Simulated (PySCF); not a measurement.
C5H11O (doublet state).
Structure used (GFN2-xTB), in Å, numbered top down from 1:
```xyz
17
C5H11O angstrom
C      2.656    0.244   -0.693
C      1.549    0.148    0.270
C      0.213   -0.215   -0.388
C     -0.949   -0.131    0.610
C     -2.261   -0.576   -0.038
O     -1.065    1.166    1.155
H      3.668    0.076   -0.383
H      2.475    0.565   -1.701
H      1.788   -0.579    1.052
H      1.403    1.111    0.790
H      0.022    0.473   -1.217
H      0.266   -1.225   -0.794
H     -0.733   -0.770    1.474
H     -3.080   -0.458    0.667
H     -2.471    0.028   -0.919
H     -2.202   -1.619   -0.337
H     -1.285    1.775    0.440
```

The hyperfine couplings belong to this conformer and change with its torsions.

As a line formula: `O[C@H](CC[CH2])C` [radical].

Method used: PySCF 2.14.0, UKS B3LYP, pcH-1 on C H O, non-relativistic, mean-field spin-orbit, GIAO. Geometry: GFN2-xTB, one conformer, isolated molecule. Couplings are sensitive to structure, and on GFN2-xTB geometries they can be far from those on DFT ones. The SCF solution wasn't tested for stability.

(1) What is the g tensor, term by term?

(2) What are the electron Larmor frequencies g μB B/h along the three axes at 340 mT?

(3) Average each term over the three axes. Which is largest in size?

(4) What effective moment and Curie constant follow for a powder?

(5) In a frozen sample, at which fields do the three g values resonate at 9.5, 34, 94 and 263 GHz (hyperfine left aside), and which band first spreads them over more than twice a line width of 0.3 mT?

Results:

(1) 
```json
{"Δg (ppm)": "relativistic mass correction", "1": "-136", "2": "-136", "3": "-136"}
{"Δg (ppm)": "gauge correction", "1": "6", "2": "35", "3": "17"}
{"Δg (ppm)": "orbital Zeeman/spin–orbit", "1": "-11", "2": "533", "3": "723"}
{"Δg (ppm)": "total", "1": "-140", "2": "431", "3": "605"}
```

So g = 2.00218, 2.00275, 2.00292 and g_iso = 2.00262; the tensor is rhombic: the two nearest values differ by 23 % of g3 − g1. Axes: g2 points within 12° of the C1–C2 bond.

(2) 9.5278, 9.5305, 9.5314 GHz for g1, g2 and g3, a range of 3.5 MHz.

(3) The orbital-Zeeman/spin–orbit term 415, the mass correction -136 and the gauge correction 19 ppm, for a total of 298 ppm. The orbital-Zeeman/spin–orbit term is the largest in size. The mass correction is the same along every axis, so the anisotropy comes from the other two: their spans along these axes are 28 (gauge) and 734 ppm (orbital Zeeman/spin–orbit).

(4) With the mean of g² = 4.0105 and S(S+1) = 0.75: μ_eff = √(⟨g²⟩S(S+1)) = 1.734 μB and χT = 0.12505·⟨g²⟩·S(S+1) = 0.376 cm³ K/mol (cgs; spin-Hamiltonian part alone).

(5) 
| band | GHz | B(g3) mT | B(g2) mT | B(g1) mT | spread mT |
| --- | --- | --- | --- | --- | --- |
| X | 9.5 | 338.88 | 338.91 | 339.01 | 0.13 |
| Q | 34.0 | 1212.84 | 1212.94 | 1213.29 | 0.45 |
| W | 94.0 | 3353.14 | 3353.43 | 3354.39 | 1.25 |
| J | 263.0 | 9381.66 | 9382.47 | 9385.15 | 3.49 |

The spread grows in proportion to the frequency. W band is the first where it exceeds 0.6 mT.

The Mulliken spin populations are largest on C1 (+1.08), C2 (-0.09) and H10 (+0.06). C1 is the only atom above +0.15. The angles at C1 add up to 359.8°, so it is planar; its axial dipolar tensor and the negative couplings of its protons fit spin in a p orbital normal to that plane.

The HOMO–LUMO gaps are 6.42 eV among the α and 6.10 eV among the β orbitals.

Timing: the PySCF run behind this (17 atoms in its input) took 44 s (wall time) on one thread of Arm Neoverse V2, with a peak memory of 0.96 GiB. The host was shared, so the time is rough.
